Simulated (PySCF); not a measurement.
**One shape, several levels: doublet C2H2S−**

Aim: a comparison of 6 runs (U-r2SCAN/def2-SVPD, U-revPBE/def2-SVPD, U-wB97X/def2-SVPD, UBLYP/def2-SVPD, UCAM-B3LYP/def2-SVPD, UPBE/def2-SVPD) of doublet C2H2S−. The job is set up through a Python script.

The results are computed with PySCF 2.14.0.

2 further runs of the same task are left out: 2 set aside as unsound or not needed. Runs told in other sessions of the task aren't counted.

### 1 The structure to begin with

C2H2S− has 5 atoms, charge -1, and is taken as a doublet. As SMILES of the parent species, `C#CS`. Geometry: relaxed at PBE0-D4/def2-TZVP. That shape belongs to the parent species and isn't relaxed for this state.

Bond lengths: C1–C2 1.204 Å, C2–S3 1.679 Å, C1–H4 1.064 Å, S3–H5 1.346 Å. Angles: C1–C2–S3 175.2°, C2–C1–H4 179.3°, C2–S3–H5 96.7°.

### 2 A single-point energy at U-r2SCAN/def2-SVPD (run 1)

run.py reads:

```python
from pyscf import gto, dft

molecule = gto.M(
    atom=[
    ('C', (-1.196800, -0.342000, 0.001900)),
    ('C', (0.000700, -0.223700, 0.026100)),
    ('S', (1.678900, -0.197600, 0.083400)),
    ('H', (-2.256800, -0.433400, -0.021800)),
    ('H', (1.823900, 1.123100, -0.131000)),
],
    max_memory=1860,
    spin=1,
    basis='def2-svpd',
    verbose=3,
    charge=-1,
)

mf = dft.UKS(molecule)
mf.xc = 'r2scan'
mf.conv_tol = 1e-10
mf.grids.level = 5
mf.kernel()
if not mf.converged:
    mf = mf.newton().run(mf.mo_coeff, mf.mo_occ)

energy = mf.e_tot
print(f'total energy: {energy:.8f} hartree')
```

Run with:

```bash
$ OMP_NUM_THREADS=1 python run.py
```

The program printed:

```text
WARN: HOMO -0.0742307432703222 >= LUMO -0.0742307432703231

converged SCF energy = -475.22445819295  <S^2> = 0.75232001  2S+1 = 2.0023187
total energy: -475.22445819 hartree
```

Wall time 60 s (1 thread of Arm Neoverse V2, shared host); peak memory 0.47 GiB.

### 3 A single-point energy at U-revPBE/def2-SVPD (run 2)

run.py reads:

```python
from pyscf import gto, dft

mol = gto.M(
    atom='''
C   -1.196800  -0.342000   0.001900
C    0.000700  -0.223700   0.026100
S    1.678900  -0.197600   0.083400
H   -2.256800  -0.433400  -0.021800
H    1.823900   1.123100  -0.131000
''',
    spin=1,
    charge=-1,
    basis='def2-svpd',
    verbose=3,
    max_memory=1860,
)

ks = dft.UKS(mol)
ks.xc = 'revpbe'
ks.conv_tol = 1e-10
ks.grids.level = 5
ks.kernel()
if not ks.converged:
    ks = ks.newton().run(ks.mo_coeff, ks.mo_occ)

etot = ks.e_tot
print('E(%s) = %.9f' % ('REVPBE', etot))
```

Run with:

```bash
$ OMP_NUM_THREADS=1 python run.py
```

The program printed:

```text
WARN: HOMO -0.0794876244178879 >= LUMO -0.0794876244178857

converged SCF energy = -475.214567122934  <S^2> = 0.7508723  2S+1 = 2.0008721
E(REVPBE) = -475.214567123
```

Wall time 25 s (1 thread of Arm Neoverse V2, shared host); peak memory 0.42 GiB.

Run 3 isn't shown in full; the table further down has it.

### 4 A single-point energy at UBLYP/def2-SVPD (run 4)

input.py reads:

```python
from pyscf import gto, dft

mol = gto.M(
    atom='''
C     -2.261624    -0.646286     0.003590
C      0.001323    -0.422732     0.049322
S      3.172661    -0.373410     0.157603
H     -4.264734    -0.819007    -0.041196
H      3.446671     2.122351    -0.247554
''',
    basis='def2-svpd',
    verbose=3,
    max_memory=1860,
    spin=1,
    unit='bohr',
    charge=-1,
)

myscf = dft.UKS(mol, xc='blyp')
myscf.conv_tol = 1e-10
myscf.grids.level = 5
myscf.kernel()
if not myscf.converged:
    myscf = myscf.newton().run(myscf.mo_coeff, myscf.mo_occ)

e_tot = myscf.e_tot
print('E(%s) = %.9f' % ('BLYP', e_tot))
```

Run with:

```bash
$ OMP_NUM_THREADS=1 python input.py
```

The program printed:

```text
WARN: HOMO -0.0762015487733532 >= LUMO -0.0762015487733527

converged SCF energy = -475.272415732507  <S^2> = 0.75058972  2S+1 = 2.0005896
E(BLYP) = -475.272415733
```

Wall time 23 s (1 thread of Arm Neoverse V2, shared host); peak memory 0.42 GiB.

Run 5 isn't shown in full; the table further down has it.

### 5 A single-point energy at UPBE/def2-SVPD (run 6)

calc.py reads:

```python
from pyscf import gto, dft

mol = gto.M(
    atom='''
C   -1.196800  -0.342000   0.001900
C    0.000700  -0.223700   0.026100
S    1.678900  -0.197600   0.083400
H   -2.256800  -0.433400  -0.021800
H    1.823900   1.123100  -0.131000
''',
    spin=1,
    verbose=3,
    basis='def2-svpd',
    charge=-1,
    max_memory=1860,
)

calc0 = dft.UKS(mol)
calc0.xc = 'pbe'
calc0.grids.level = 5
calc0.conv_tol = 1e-10
calc0.kernel()
if not calc0.converged:
    calc0 = calc0.newton().run(calc0.mo_coeff, calc0.mo_occ)

e_tot = calc0.e_tot
print('Final energy', e_tot)
```

Run with:

```bash
$ OMP_NUM_THREADS=1 python calc.py
```

The program printed:

```text
WARN: HOMO -0.081292251158676 >= LUMO -0.0812922511586782

converged SCF energy = -475.033586756356  <S^2> = 0.7508126  2S+1 = 2.0008124
Final energy -475.03358675635627
```

Run time: 25 s. Hardware: 1 thread of Arm Neoverse V2, shared host; peak memory 0.42 GiB.

### 6 All runs side by side

```csv
run,level,energy (Eh),HOMO energy (eV),LUMO energy (eV),⟨S²⟩,wall time
1,U-r2SCAN/def2-SVPD,-475.224458,3.24,4.12,0.752,60 s
2,U-revPBE/def2-SVPD,-475.214567,3.25,3.81,0.751,25 s
3,U-wB97X/def2-SVPD,-475.259743,1.52,5.82,0.752,45 s
4,UBLYP/def2-SVPD,-475.272416,3.28,3.72,0.751,23 s
5,UCAM-B3LYP/def2-SVPD,-475.260485,2.02,4.77,0.751,41 s
6,UPBE/def2-SVPD,-475.033587,3.19,3.74,0.751,25 s
```

### 7 Outcome

```
                                 quantity          value
                      run 6: total energy  -475.03359 Eh
run 6: HOMO energy (highest over α and β)        3.19 eV
 run 6: LUMO energy (lowest over α and β)        3.74 eV
                              run 6: ⟨S²⟩          0.751
```

In words: Totals of different functionals can't be ranked against each other. In all runs the HOMO lies above zero, from self-interaction, a short basis or an electron that isn't bound. All runs together took 3.6 min, the longest 60 s.
